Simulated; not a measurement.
# Smallest direct gap on the k points sampled of Sb2S3 (Pnma, No. 62) at several levels of theory

No measured value is used here.

| level (code) | value (eV) | cell (Å³/atom) |
|---|---|---|
| LDA | … | 22.71 |
| BLYP | 1.45 | 24.25 |
| B3LYP (VWN-RPA form) | 2.35 | 24.25 |
| dielectric-dependent PBE hybrid | 1.73 | 24.25 |
| HSE06 | 2.07 | 26.31 |
| PBE0 | … | 26.37 |
| Hartree–Fock | 6.72 | 24.25 |

What belongs in the gaps?


- LDA, value (eV): 1.09
- PBE0, value (eV): 2.72

At these levels the smallest gap is indirect and lower: BLYP 1.37, B3LYP (VWN-RPA form) 2.28, dielectric-dependent PBE hybrid 1.64, HSE06 1.94, PBE0 2.57 eV. Computed values are for a static lattice. Spin–orbit coupling is included only where a level's name says +SOC; with heavier elements it mostly lowers gaps and can invert bands.  The dielectric-dependent PBE hybrid took an exact-exchange fraction of 0.079 (1/ε∞ as computed). LDA, HSE06, PBE0: the relaxation could not lower the start's symmetry, so the cell can be a saddle point above a distorted one. Values are at a fixed cell, not relaxed at this level and not confirmed as the measured one; LDA at the level's own relaxed cell; HSE06 at the level's own relaxed cell; PBE0 at the level's own relaxed cell. Cutoffs and k meshes differ between the levels. The program's density-functional and Hartree–Fock values are scalar-relativistic unless marked +SOC, with PAW data made under PBE.
